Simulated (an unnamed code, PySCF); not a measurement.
Molecule: C$_{4}$H$_{9}$O$_{2}$ (charge 0, doublet). It need not be the lowest isomer of its formula. 
Structure (B3LYP-D3(BJ)/def2-TZVP (unnamed code) minimum search):
SMILES: [CH2]C(OC)OC
```xyz
15

C      0.1203    -1.8666    -0.2407
C     -0.2438    -0.4465    -0.0307
O      0.8607     0.3064     0.4984
C      1.0153     0.2039     1.8987
O     -0.5877     0.1054    -1.2576
C     -1.0999     1.4272    -1.1789
H      0.0839    -2.5697     0.5780
H      0.5751    -2.1556    -1.1767
H     -1.0779    -0.3456     0.6869
H      1.3073    -0.8054     2.2092
H      0.0919     0.4790     2.4245
H      1.8047     0.8979     2.1824
H     -1.9699     1.4682    -0.5120
H     -1.4082     1.7020    -2.1855
H     -0.3419     2.1266    -0.8224
```
Charge 0, spin multiplicity 2.


Quantity: enthalpy of formation at 298 K (from the atomisation energy, B3LYP-D3(BJ)/def2-TZVP harmonic zero-point and thermal terms from PySCF, and the atoms' enthalpies of formation in the G2/97 table; no spin-orbit terms, and no core term in the frozen-core levels), in kcal/mol. Valence correlation only, unless marked. Open shells are spin-unrestricted. Spin-orbit coupling is left out. No relativistic terms. The coupled-cluster limit lacks core correlation, which all-electron functionals hold. CBS(X,Y): correlation extrapolated as X^-3; Hartree-Fock from the larger set. [CCSD(T)-MP2]/basis is that difference in the basis named.

```tsv
level	program	enthalpy of formation at 298 K (kcal/mol)	minus last row
HF/STO-3G	unnamed code	151.8	191.8
B97M-V/def2-TZVPD	unnamed code	-38.0	2.0
r2SCANh-D4/def2-TZVPD	unnamed code + dftd4	-37.3	2.7
CAM-B3LYP-D3(BJ)/def2-TZVPD	unnamed code + dftd3	-47.8	-7.8
SCS-MP2/cc-pVTZ	unnamed code	-18.2	21.8
CCSD/STO-3G	unnamed code	-11.1	28.9
CCSD(T)/STO-3G	unnamed code	-13.7	26.3
CCSD(T)/6-31G	unnamed code	177.2	217.2
CCSD(T)/6-31G*	unnamed code	80.9	120.9
RI-MP2/CBS(cc-pVTZ,cc-pVQZ)+[CCSD(T)-MP2]/cc-pVTZ	unnamed code	-40.0	0.0
```
